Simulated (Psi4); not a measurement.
# UB3LYP/6-31G(d) (spherical functions) run of C2H4Cl (SMILES [CH2]CCl)

Aim: the energy change on altering one bond length of C2H4Cl at UB3LYP/6-31G* (spherical functions), from 2 runs. 

The calculation is run with Psi4 1.11.

### Step 1. The structure to begin with

The species is C2H4Cl (7 atoms), meant as a doublet with charge 0. SMILES: `[CH2]CCl`. Geometry: relaxed at GFN2-xTB. This is one conformer, not always the lowest.

Bond lengths: C1–C2 1.425 Å, C2–Cl3 1.911 Å, C1–H4 1.074 Å, C1–H5 1.074 Å, C2–H6 1.086 Å, C2–H7 1.086 Å. Angles: C1–C2–Cl3 108.3°, C1–C2–H6 115.1°, C1–C2–H7 115.1°, Cl3–C2–H6 101.9°, Cl3–C2–H7 102.0°, C2–C1–H4 120.5°, C2–C1–H5 120.5°, H6–C2–H7 112.6°, H4–C1–H5 117.9°.

### Step 2. A single-point energy at UB3LYP/6-31G(d) (spherical functions)

Contents of c2h4cl.py:

```python
import psi4

psi4.set_memory('1600 MB')
psi4.set_num_threads(1)
psi4.core.set_output_file('psi4.out', False)

molecule = psi4.geometry("""
0 2
C     -0.667370     0.344860    -0.484300
C      0.521330     0.046720     0.243200
Cl     0.376050    -1.732040     0.927550
H     -0.771800     0.034620    -1.507220
H     -1.544870     0.696490     0.025710
H      0.662030     0.624990     1.151160
H      1.424630    -0.015630    -0.356110
symmetry c1
no_reorient
no_com
""")

options = {'basis': '6-31G*', 'reference': 'uks', 'puream': True, 'e_convergence': 1e-09, 'd_convergence': 1e-08, 'scf_type': 'pk', 'dft_radial_points': 99, 'dft_spherical_points': 590, 'maxiter': 200}
psi4.set_options(options)

energy_value, wavefunction = psi4.energy('B3LYP', return_wfn=True)
psi4.oeprop(wavefunction, 'MAYER_INDICES', 'WIBERG_LOWDIN_INDICES', 'LOWDIN_CHARGES', title='B3LYP')
print('E =', round(energy_value, 9))
```

Run with:

```sh
$ python c2h4cl.py
```

psi4.out:

```text
=> Loading Basis Set <=

    Name: 6-31G*
    Role: ORBITAL
    Keyword: BASIS

         ---------------------------------------------------------
                                   SCF
                              UKS Reference
                        1 Threads,   1525 MiB Core
         ---------------------------------------------------------

  ==> Geometry <==

    Molecular point group: c1
    Full point group: C1

    Geometry (in Angstrom), charge = 0, multiplicity = 2:

       Center              X                  Y                   Z               Mass
    ------------   -----------------  -----------------  -----------------  -----------------
         C           -0.667370000000     0.344860000000    -0.484300000000    12.000000000000
         C            0.521330000000     0.046720000000     0.243200000000    12.000000000000
         CL           0.376050000000    -1.732040000000     0.927550000000    34.968852682000
         H           -0.771800000000     0.034620000000    -1.507220000000     1.007825032230
         H           -1.544870000000     0.696490000000     0.025710000000     1.007825032230
         H            0.662030000000     0.624990000000     1.151160000000     1.007825032230
         H            1.424630000000    -0.015630000000    -0.356110000000     1.007825032230

  Running in c1 symmetry.

  Rotational constants: A =      1.03804  B =      0.11182  C =      0.10516 [cm^-1]
  Rotational constants: A =  31119.64445  B =   3352.19733  C =   3152.72636 [MHz]
  Nuclear repulsion =   93.595827915948206

  Charge       = 0
  Multiplicity = 2
  Electrons    = 33
  Nalpha       = 17
  Nbeta        = 16

  ==> Algorithm <==

  SCF Algorithm Type is PK.
  DIIS enabled.
  MOM disabled.
  Fractional occupation disabled.
  Guess Type is SAD.
  Energy threshold   = 1.00e-09
  Density threshold  = 1.00e-08
  Integral threshold = 1.00e-12

  ==> Primary Basis <==

  Basis Set: 6-31G*
    Blend: 6-31G*
    Number of shells: 28
    Number of basis functions: 54
    Number of Cartesian functions: 57
    Spherical Harmonics?: true
    Max angular momentum: 2

  ==> DFT Potential <==

   => LibXC <=

    Version 7.1.2

   => Composite Functional: B3LYP <=

    B3LYP Hyb-GGA Exchange-Correlation Functional

    Deriv               =              1
    GGA                 =           TRUE
    Meta                =          FALSE

    Exchange Hybrid     =           TRUE
    MP2 Hybrid          =          FALSE

   => Exchange Functionals <=

    0.0800   Slater exchange
    0.7200         Becke 88

   => Exact (HF) Exchange <=

    0.2000               HF

   => Correlation Functionals <=

    0.1900   Vosko, Wilk & Nusair (VWN5_RPA)
    0.8100   Lee, Yang & Parr

   => LibXC Density Thresholds  <==

    XC_HYB_GGA_XC_B3LYP:  1.00E-15

   => Molecular Quadrature <=

    Radial Scheme          =       TREUTLER
    Pruning Scheme         =           NONE
    Nuclear Scheme         =       TREUTLER

    Blocking Scheme        =         OCTREE
    BS radius alpha        =              1
    Pruning alpha          =              1
    Radial Points          =             99
    Spherical Points       =            590
    Total Points           =         384571
    Total Blocks           =           2796
    Max Points             =            256
    Max Functions          =             53
    Weights Tolerance      =       1.00E-15

  ==> Integral Setup <==

  Using in-core PK algorithm.
   Calculation information:
      Number of atoms:                   7
      Number of AO shells:              28
      Number of primitives:             73
      Number of atomic orbitals:        57
      Number of basis functions:        54

      Integral cutoff                 1.00e-12
      Number of threads:                 1

  Performing in-core PK
  Using 2206710 doubles for integral storage.
  We computed 80047 shell quartets total.
  Whereas there are 82621 unique shell quartets.

  ==> DiskJK: Disk-Based J/K Matrices <==

    J tasked:                  Yes
    K tasked:                  Yes
    wK tasked:                  No
    Memory [MiB]:              604
    Schwarz Cutoff:          1E-12

  Cached 100.0% of DFT collocation blocks in 0.527 [GiB].

  Minimum eigenvalue in the overlap matrix is 9.0835783274E-03.
  Reciprocal condition number of the overlap matrix is 1.9462237857E-03.
    Using symmetric orthogonalization.

  ==> Pre-Iterations <==

  SCF Guess: Superposition of Atomic Densities via on-the-fly atomic UHF (no occupation information).

   -------------------------
    Irrep   Nso     Nmo
   -------------------------
     A         54      54
   -------------------------
    Total      54      54
   -------------------------

  ==> Iterations <==

                        Total Energy        Delta E     RMS |[F,P]|

   @UKS iter SAD:  -538.28279378934212   -5.38283e+02   0.00000e+00
   @UKS iter   1:  -538.59444692867135   -3.11653e-01   9.54396e-03 ADIIS/DIIS
   @UKS iter   2:  -538.54645038966532    4.79965e-02   1.08720e-02 ADIIS/DIIS
   @UKS iter   3:  -538.74546061194133   -1.99010e-01   1.43157e-03 ADIIS/DIIS
   @UKS iter   4:  -538.74896873747105   -3.50813e-03   4.73546e-04 ADIIS/DIIS
   @UKS iter   5:  -538.74941461036929   -4.45873e-04   1.00382e-04 ADIIS/DIIS
   @UKS iter   6:  -538.74943929646975   -2.46861e-05   3.75012e-05 DIIS
   @UKS iter   7:  -538.74944332550649   -4.02904e-06   1.93445e-05 DIIS
   @UKS iter   8:  -538.74944409477871   -7.69272e-07   4.73086e-06 DIIS
   @UKS iter   9:  -538.74944414743140   -5.26527e-08   1.03403e-06 DIIS
   @UKS iter  10:  -538.74944415148775   -4.05635e-09   1.74552e-07 DIIS
   @UKS iter  11:  -538.74944415161076   -1.23009e-10   5.02069e-08 DIIS
   @UKS iter  12:  -538.74944415162111   -1.03455e-11   1.81114e-08 DIIS
   @UKS iter  13:  -538.74944415162247   -1.36424e-12   7.59394e-09 DIIS
  Energy and wave function converged.

  ==> Post-Iterations <==

   Electrons on quadrature grid:
      Nalpha   =   16.9999997404 ; deviation = -2.596e-07
      Nbeta    =   15.9999998427 ; deviation = -1.573e-07
      Ntotal   =   32.9999995831 ; deviation = -4.169e-07

   @Spin Contamination Metric:   6.058973171E-03
   @S^2 Expected:                7.500000000E-01
   @S^2 Observed:                7.560589732E-01
   @S   Expected:                5.000000000E-01
   @S   Observed:                5.000000000E-01

    Orbital Energies [Eh]
    ---------------------

    Alpha Occupied:

       1A   -101.503404     2A    -10.244522     3A    -10.210963
       4A     -9.435328     5A     -7.199809     6A     -7.188760
       7A     -7.188250     8A     -0.846415     9A     -0.752733
      10A     -0.621142    11A     -0.500354    12A     -0.447214
      13A     -0.411597    14A     -0.398493    15A     -0.298224
      16A     -0.291471    17A     -0.234052

    Alpha Virtual:

      18A      0.019515    19A      0.099701    20A      0.120141
      21A      0.134469    22A      0.203944    23A      0.253445
      24A      0.402189    25A      0.453773    26A      0.462721
      27A      0.463865    28A      0.487155    29A      0.540148
      30A      0.541951    31A      0.589212    32A      0.640928
      33A      0.703632    34A      0.810285    35A      0.828448
      36A      0.856130    37A      0.881706    38A      0.907440
      39A      0.913978    40A      0.931254    41A      0.970723
      42A      1.084191    43A      1.166543    44A      1.361208
      45A      1.443292    46A      1.635620    47A      1.719916
      48A      1.894781    49A      1.994807    50A      2.117268
      51A      2.168563    52A      2.270318    53A      2.504676
      54A      2.597327

    Beta Occupied:

       1A   -101.501722     2A    -10.245599     3A    -10.198096
       4A     -9.433688     5A     -7.195226     6A     -7.187342
       7A     -7.187219     8A     -0.835573     9A     -0.732460
      10A     -0.606086    11A     -0.495578    12A     -0.439061
      13A     -0.393823    14A     -0.392783    15A     -0.292096
      16A     -0.288152

    Beta Virtual:

      17A     -0.096610    18A      0.037450    19A      0.105421
      20A      0.121725    21A      0.144821    22A      0.207737
      23A      0.261796    24A      0.407980    25A      0.464379
      26A      0.464527    27A      0.471438    28A      0.492141
      29A      0.543617    30A      0.575697    31A      0.613589
      32A      0.659271    33A      0.710724    34A      0.818505
      35A      0.831411    36A      0.862297    37A      0.885907
      38A      0.918484    39A      0.919920    40A      0.936931
      41A      0.981400    42A      1.100427    43A      1.174544
      44A      1.368938    45A      1.469631    46A      1.691272
      47A      1.720428    48A      1.929973    49A      2.001706
      50A      2.122628    51A      2.207313    52A      2.296659
      53A      2.510626    54A      2.608457

    Final Occupation by Irrep:
              A
    DOCC [    16 ]
    SOCC [     1 ]
    NA   [    17 ]
    NB   [    16 ]

  @UKS Final Energy:  -538.74944415162247

   => Energetics <=

    Nuclear Repulsion Energy =             93.5958279159482061
    One-Electron Energy =                -926.1420541734687504
    Two-Electron Energy =                 326.5386378862293100
    DFT Exchange-Correlation Energy =     -32.7418557803313135
    Empirical Dispersion Energy =           0.0000000000000000
    VV10 Nonlocal Energy =                  0.0000000000000000
    Total Energy =                       -538.7494441516224697

  UHF NO Occupations:
  HONO-2 :   15  A 1.9991173
  HONO-1 :   16  A 1.9982628
  HONO-0 :   17  A 1.0000000
  LUNO+0 :   18  A 0.0017372
  LUNO+1 :   19  A 0.0008827
  LUNO+2 :   20  A 0.0002114
  LUNO+3 :   21  A 0.0001383

Computation Completed

Properties will be evaluated at   0.000000,   0.000000,   0.000000 [a0]

Properties computed using the SCF density matrix

 Multipole Moments:

 ------------------------------------------------------------------------------------
     Multipole            Electronic (a.u.)      Nuclear  (a.u.)        Total (a.u.)
 ------------------------------------------------------------------------------------

 L = 1.  Multiply by 2.5417464519 to convert [e a0] to [Debye]
 Dipole X            :        -10.0323857            9.9902261           -0.0421596
 Dipole Y            :         49.5514640          -48.6693861            0.8820779
 Dipole Z            :        -26.1635381           25.7669637           -0.3965744
 Magnitude           :                                                    0.9680444

 ------------------------------------------------------------------------------------

	total time  =         15 seconds =       0.25 minutes

Properties will be evaluated at   0.000000,   0.000000,   0.000000 [a0]

Properties computed using the B3LYP density matrix

  Lowdin Charges: (a.u.)
   Center  Symbol    Alpha    Beta     Spin     Total
       1     C     3.54761  2.67602  0.87159 -0.22364
       2     C     3.10652  3.13447 -0.02796 -0.24099
       3    CL     8.65426  8.46818  0.18608 -0.12244
       4     H     0.41832  0.44058 -0.02225  0.14110
       5     H     0.41831  0.44057 -0.02226  0.14111
       6     H     0.42742  0.42018  0.00724  0.15240
       7     H     0.42755  0.42000  0.00755  0.15245

  Total alpha = 17.00000, Total beta = 16.00000, Total charge =  0.00000

  Mayer Bond Indices:

  Total Bond Index:
  Irrep: 1 Size: 7 x 7

                 1                   2                   3                   4                   5

    1     0.00000000000000     1.16038122350568     0.08283542428320     0.93982333653352     0.93986171046966
    2     1.16038122350568     0.00000000000000     0.85895899527286    -0.00742483245904    -0.00740134687911
    3     0.08283542428320     0.85895899527286     0.00000000000000     0.00138867356362     0.00138693479918
    4     0.93982333653352    -0.00742483245904     0.00138867356362     0.00000000000000    -0.00875362684205
    5     0.93986171046966    -0.00740134687911     0.00138693479918    -0.00875362684205     0.00000000000000
    6    -0.00770909801275     0.92521512941283    -0.01064592619166     0.00812551847005     0.00082497408661
    7    -0.00757240666103     0.92502658518216    -0.01051666272584     0.00081461018286     0.00807376920800

                 6                   7

    1    -0.00770909801275    -0.00757240666103
    2     0.92521512941283     0.92502658518216
    3    -0.01064592619166    -0.01051666272584
    4     0.00812551847005     0.00081461018286
    5     0.00082497408661     0.00807376920800
    6     0.00000000000000    -0.00985100609334
    7    -0.00985100609334     0.00000000000000

  Alpha Contribution:
  Irrep: 1 Size: 7 x 7

                 1                   2                   3                   4                   5

    1     0.00000000000000     0.62859852265195     0.02333241737421     0.46114269901117     0.46116673430102
    2     0.62859852265195     0.00000000000000     0.37881396375389    -0.00369205046231    -0.00368294090263
    3     0.02333241737421     0.37881396375389     0.00000000000000     0.00063233762904     0.00062121635857
    4     0.46114269901117    -0.00369205046231     0.00063233762904     0.00000000000000    -0.00337397092393
    5     0.46116673430102    -0.00368294090263     0.00062121635857    -0.00337397092393     0.00000000000000
    6    -0.00540844973411     0.46445382148103    -0.00504560828593     0.00419366395205     0.00035757575555
    7    -0.00540584851394     0.46443139073025    -0.00497078759846     0.00035228312448     0.00417278541700

                 6                   7

    1    -0.00540844973411    -0.00540584851394
    2     0.46445382148103     0.46443139073025
    3    -0.00504560828593    -0.00497078759846
    4     0.00419366395205     0.00035228312448
    5     0.00035757575555     0.00417278541700
    6     0.00000000000000    -0.00491506704323
    7    -0.00491506704323     0.00000000000000

  Beta Contribution:
  Irrep: 1 Size: 7 x 7

                 1                   2                   3                   4                   5

    1     0.00000000000000     0.53178270085373     0.05950300690899     0.47868063752235     0.47869497616863
    2     0.53178270085373     0.00000000000000     0.48014503151896    -0.00373278199673    -0.00371840597648
    3     0.05950300690899     0.48014503151896     0.00000000000000     0.00075633593458     0.00076571844061
    4     0.47868063752235    -0.00373278199673     0.00075633593458     0.00000000000000    -0.00537965591812
    5     0.47869497616863    -0.00371840597648     0.00076571844061    -0.00537965591812     0.00000000000000
    6    -0.00230064827864     0.46076130793180    -0.00560031790574     0.00393185451800     0.00046739833106
    7    -0.00216655814708     0.46059519445191    -0.00554587512738     0.00046232705838     0.00390098379100

                 6                   7

    1    -0.00230064827864    -0.00216655814708
    2     0.46076130793180     0.46059519445191
    3    -0.00560031790574    -0.00554587512738
    4     0.00393185451800     0.00046232705838
    5     0.00046739833106     0.00390098379100
    6     0.00000000000000    -0.00493593905011
    7    -0.00493593905011     0.00000000000000

  Atomic Valences:

 #  #
 Irrep: 1
      1:    3.107620190118287
      2:    3.854755754035384
      3:    0.923407439001350
      4:    0.933973679448955
      5:    0.933992414842292
      6:    0.905959591671741
      7:    0.905974889092806

  Wiberg Bond Indices using Orthogonal Lowdin Orbitals:

  Total Bond Index:
  Irrep: 1 Size: 7 x 7

                 1                   2                   3                   4                   5

    1     0.00000000000000     1.32001990131638     0.18027967462254     0.94248348517821     0.94249653515911
    2     1.32001990131638     0.00000000000000     0.99533198917559     0.02908481082489     0.02908534506347
    3     0.18027967462254     0.99533198917559     0.00000000000000     0.00151937707408     0.00151381910395
    4     0.94248348517821     0.02908481082489     0.00151937707408     0.00000000000000     0.01031254326896
    5     0.94249653515911     0.02908534506347     0.00151381910395     0.01031254326896     0.00000000000000
    6     0.03041258730511     0.92149122515511     0.02251968956949     0.01227962981623     0.00321967486036
    7     0.03058293019736     0.92130547935431     0.02257759279239     0.00318435739685     0.01221196945154

                 6                   7

    1     0.03041258730511     0.03058293019736
    2     0.92149122515511     0.92130547935431
    3     0.02251968956949     0.02257759279239
    4     0.01227962981623     0.00318435739685
    5     0.00321967486036     0.01221196945154
    6     0.00000000000000     0.00800604371293
    7     0.00800604371293     0.00000000000000

  Alpha Contribution:
  Irrep: 1 Size: 7 x 7

                 1                   2                   3                   4                   5

    1     0.00000000000000     0.71334333753124     0.08764605632729     0.46836343421557     0.46837482720727
    2     0.71334333753124     0.00000000000000     0.45924855798754     0.01429509562117     0.01429405552386
    3     0.08764605632729     0.45924855798754     0.00000000000000     0.00075532059373     0.00074124782195
    4     0.46836343421557     0.01429509562117     0.00075532059373     0.00000000000000     0.00505493397868
    5     0.46837482720727     0.01429405552386     0.00074124782195     0.00505493397868     0.00000000000000
    6     0.01468918286561     0.46178784847449     0.01189536544299     0.00632500158066     0.00150372771035
    7     0.01474005627979     0.46176479936954     0.01193783322501     0.00148594108930     0.00629787981112

                 6                   7

    1     0.01468918286561     0.01474005627979
    2     0.46178784847449     0.46176479936954
    3     0.01189536544299     0.01193783322501
    4     0.00632500158066     0.00148594108930
    5     0.00150372771035     0.00629787981112
    6     0.00000000000000     0.00399328654289
    7     0.00399328654289     0.00000000000000

  Beta Contribution:
  Irrep: 1 Size: 7 x 7

                 1                   2                   3                   4                   5

    1     0.00000000000000     0.60667656378514     0.09263361829525     0.47412005096264     0.47412170795183
    2     0.60667656378514     0.00000000000000     0.53608343118806     0.01478971520373     0.01479128953961
    3     0.09263361829525     0.53608343118806     0.00000000000000     0.00076405648034     0.00077257128200
    4     0.47412005096264     0.01478971520373     0.00076405648034     0.00000000000000     0.00525760929028
    5     0.47412170795183     0.01479128953961     0.00077257128200     0.00525760929028     0.00000000000000
    6     0.01572340443950     0.45970337668062     0.01062432412650     0.00595462823557     0.00171594715001
    7     0.01584287391757     0.45954067998476     0.01063975956738     0.00169841630755     0.00591408964041

                 6                   7

    1     0.01572340443950     0.01584287391757
    2     0.45970337668062     0.45954067998476
    3     0.01062432412650     0.01063975956738
    4     0.00595462823557     0.00169841630755
    5     0.00171594715001     0.00591408964041
    6     0.00000000000000     0.00401275717004
    7     0.00401275717004     0.00000000000000

  Atomic Valences:

 #  #
 Irrep: 1
      1:    3.446275113778718
      2:    4.216318750889751
      3:    1.223742142338034
      4:    0.998864203559224
      5:    0.998839886907388
      6:    0.997928850419227
      7:    0.997868372905367
```

Standard output:

```text
E = -538.749444152
```

It took 16 s on 1 thread of Intel Xeon 6975P-C (Granite Rapids), shared host; peak memory 0.79 GiB.

(Continued in part 2 of 2.)
